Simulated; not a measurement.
**C2H3O: composite energy at a relaxed geometry, by script**

A script is to give a composite energy at a relaxed geometry; the system is C2H3O.

Computed with an electronic-structure code through its Python package. The levels of theory stand in the script.

**1. Starting point**

Bond lengths: C1–C2 1.479 Å, C2–O3 1.190 Å, C1–H4 1.089 Å, C1–H5 1.095 Å, C1–H6 1.088 Å. Angles: C1–C2–O3 132.9°, C2–C1–H4 108.5°, C2–C1–H5 112.5°, C2–C1–H6 108.4°, H4–C1–H5 109.8°, H4–C1–H6 107.8°, H5–C1–H6 109.8°.

The script holds or builds the structure itself.

**2. The code**

File c2h3o.py:

```python
'''A composite energy for C2H3O: DFT geometry, MP2 basis limit, coupled-cluster correction.'''

import warnings

import dft as az
from ase import Atoms
import numpy as np

warnings.simplefilter('ignore', az.DeckWarning)

atoms = Atoms(['C', 'C', 'O', 'H', 'H', 'H'], positions=[
    (-0.15001, 0.36235, -0.2469),
    (-0.08135, -0.91669, 0.49345),
    (0.80046, -1.47634, 1.06394),
    (-0.92696, 0.97913, 0.20158),
    (0.80262, 0.90166, -0.2395),
    (-0.44476, 0.14989, -1.27257),
])
c2h3o = az.Crystal.molecule_from_ase(atoms)

base = c2h3o.calculation()
base = base.basis(gaussian='def2-SVP')
base = base.functional('r2SCAN', dispersion='d4')
base = base.spin('collinear', total=1)
symbols = [site.symbol for site in c2h3o.cartesian_sites]
start = np.array([site.position_ang for site in c2h3o.cartesian_sites], dtype=float)
data = base.relax(force_tolerance=0.01).run(threads=1).report
end = np.array(data['positions_ang'])
print('final positions (A) and the move of each atom')
for symbol, xyz, old in zip(symbols, end, start):
    print(f'{symbol:2s} {xyz[0]:10.5f} {xyz[1]:10.5f} {xyz[2]:10.5f}   {np.linalg.norm(xyz - old):7.4f}')

minimum = az.Crystal.molecule()
for symbol, place in zip(symbols, end):
    minimum = minimum.atom(symbol, place.tolist())
at_minimum = minimum.calculation().spin('collinear', total=1)
# MP2 extrapolated to the basis limit, plus the small-basis difference CCSD(T) - MP2
level = lambda method, basis: at_minimum.basis(gaussian=basis).correlation(method).run(threads=1).report
small, large, cluster = level('mp2', 'cc-pVDZ'), level('mp2', 'cc-pVTZ'), level('ccsd_t', 'cc-pVDZ')
corr = lambda each: (each['free_energy_ev'] - each['reference_energy_ev']) / 27.211386246
mp2_limit = (27 * corr(large) - 8 * corr(small)) / 19
pieces = {'HF / cc-pVTZ': large['reference_energy_ev'] / 27.211386246, 'MP2 correlation, DZ-TZ limit': mp2_limit, 'CCSD(T) - MP2 / cc-pVDZ': corr(cluster) - corr(small)}
for name, value in pieces.items():
    print(f'{name:32s} {value:14.6f} Ha')
print(f'{"sum":32s} {sum(pieces.values()):14.6f} Ha')
print('T1 diagnostic', round(cluster['correlation']['coupled_cluster']['t1_diagnostic'], 4))
```

**3. The calls as engine input**

The package turns the script's settings into the engine's input (first run):

```yaml
crystal:
  periodic: [false, false, false]
  atoms:
    - { symbol: C, position_ang: [-0.15001, 0.36235, -0.2469] }
    - { symbol: C, position_ang: [-0.08135, -0.91669, 0.49345] }
    - { symbol: O, position_ang: [0.80046, -1.47634, 1.06394] }
    - { symbol: H, position_ang: [-0.92696, 0.97913, 0.20158] }
    - { symbol: H, position_ang: [0.80262, 0.90166, -0.2395] }
    - { symbol: H, position_ang: [-0.44476, 0.14989, -1.27257] }
basis:
  gaussian:
    orbitals: def2-SVP
hamiltonian:
  xc: r2scan
  dispersion: d4
magnetization:
  spin_polarized: true
  initial_magnetization: 1.0
relax:
  f_tol: 0.01
```

**4. Launch**

The run is started by

```
$ python c2h3o.py
```

What it wrote:

```text
final positions (A) and the move of each atom
C    -0.15119    0.35874   -0.24513    0.0042
C    -0.09839   -0.94376    0.49896    0.0325
O     0.81940   -1.44564    1.05680    0.0368
H    -0.93666    0.99116    0.19606    0.0164
H     0.82157    0.87927   -0.22206    0.0341
H    -0.45473    0.16024   -1.28463    0.0188
HF / cc-pVTZ                        -152.354923 Ha
MP2 correlation, DZ-TZ limit          -0.582237 Ha
CCSD(T) - MP2 / cc-pVDZ               -0.040249 Ha
sum                                 -152.977408 Ha
T1 diagnostic 0.02
```

Run time: 21 s. Hardware: 1 thread of Arm Neoverse V2, shared host; peak memory 0.29 GiB.

**5. The relaxation of run 0, step by step**

Relaxation path:

```
step  energy from step 1 (eV)  largest force component (eV/Å)
   1                   0.0000                          0.7940
   2                  -0.0187                          0.3857
   3                  -0.0248                          0.0467
   4                  -0.0251                          0.0178
   5                  -0.0251                          0.0057
```

Step 1 is the start.

Before: Bond lengths: C1–C2 1.479 Å, C2–O3 1.190 Å, C1–H4 1.089 Å, C1–H5 1.095 Å, C1–H6 1.088 Å. Angles: C1–C2–O3 132.9°, C2–C1–H4 108.5°, C2–C1–H5 112.5°, C2–C1–H6 108.4°, H4–C1–H5 109.8°, H4–C1–H6 107.8°, H5–C1–H6 109.8°.

After: Bond lengths: C1–C2 1.501 Å, C2–O3 1.185 Å, C1–H4 1.101 Å, C1–H5 1.104 Å, C1–H6 1.101 Å. Angles: C1–C2–O3 128.9°, C2–C1–H4 109.0°, C2–C1–H5 111.6°, C2–C1–H6 108.7°, H4–C1–H5 110.5°, H4–C1–H6 106.6°, H5–C1–H6 110.4°.

Run 0 is this relaxation; the runs after it count from 1.

**6. The runs side by side**

From the records of these 3 runs:

```tsv
run	basis	method	energy (eV)	<S²>	iterations in all	CPU time (s)
1	cc-pVDZ	mp2	-4156.3987	0.76	18	0.37
2	cc-pVTZ	mp2	-4160.4392	0.76	14	1.7
3	cc-pVDZ	ccsd_t	-4157.4939	0.76	79	3.7
```

**7. Outcome**

| quantity | value |
| --- | --- |
| T1 diagnostic | 0.02 |
| composite energy | -152.977408 Ha |
| runs compared | 3 |

The dearest, run 3, took some 10 times as long as run 1. Run 0: After 4 moves the largest shift is 0.037 Å, of atom 3 (O). The sum leaves out core correlation, relativity, the Hartree-Fock basis error and zero-point energy; a DZ-TZ extrapolation is rough. The species is open-shell (spin multiplicity 2). Inner cores stay frozen, so this is valence correlation. An extrapolation from small basis sets is rough.
